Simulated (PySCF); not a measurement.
One ligand changed at a time: Pt(CO)3L. All species are isolated molecules in the gas phase. One relaxed conformer stands for each flexible species; it need not be the lowest. Multiplicities are imposed; where one is given, others were not computed. Strings in code marks are SMILES.

Method: B3LYP-D3(BJ)/def2-TZVP // TPSS-D3(BJ)/def2-SVP in PySCF. All candidates: neutral, multiplicity 1. B3LYP has the VWN-RPA correlation part, as in Gaussian. 

The HOMO–LUMO gap is 6.09 eV and the LUMO is -1.10 eV. The HOMO is -7.20 eV.

Question: Name which member has these values.
A) `c1ccncc1`
B) `[C-]#[S+]`
C) [Pt(CO)3(CS)]
D) [Pt(CO)3(S(CH3)2)]

Answer: A, `c1ccncc1`. The others give [Pt(CO)3(CS)]: 4.87 eV, -2.34 eV, -7.21 eV; `[C-]#[S+]`: 6.06 eV, -2.63 eV, -8.69 eV; [Pt(CO)3(S(CH3)2)]: 4.32 eV, -1.97 eV, -6.29 eV
